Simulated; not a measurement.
For B4C (R-3m, No. 166; an idealised ordered cell of B12 icosahedra and C–C–C chains, whereas real boron carbide has mostly C–B–C chains and carbon in the icosahedra), LDA (plane waves, PAW) gives:

| Quantity | Value |
|---|---|
| electronic dielectric constant ε∞ | 8.21 |
| Voigt–Reuss–Hill shear modulus | 178 GPa |

### Question
What does PBEsol (PAW) give for the same quantities?

### Answer

- high-frequency dielectric constant: 8.38 (rises by 2.1 %)
- Voigt–Reuss–Hill shear modulus: 172 GPa (shrinks by 3.4 %)

Changes are worked out from the printed values.

Unless a cell is named, each level is at its own relaxed cell (LDA 7.16, PBEsol 7.32 Å³/atom).

Caveats: the relaxation kept the start's symmetry; phonons at Γ and T show no imaginary modes (LDA, PBEsol), but other arrangements of the carbon atoms were not tried. The program's density-functional and Hartree–Fock values are scalar-relativistic unless marked +SOC, with PAW data made under PBE.
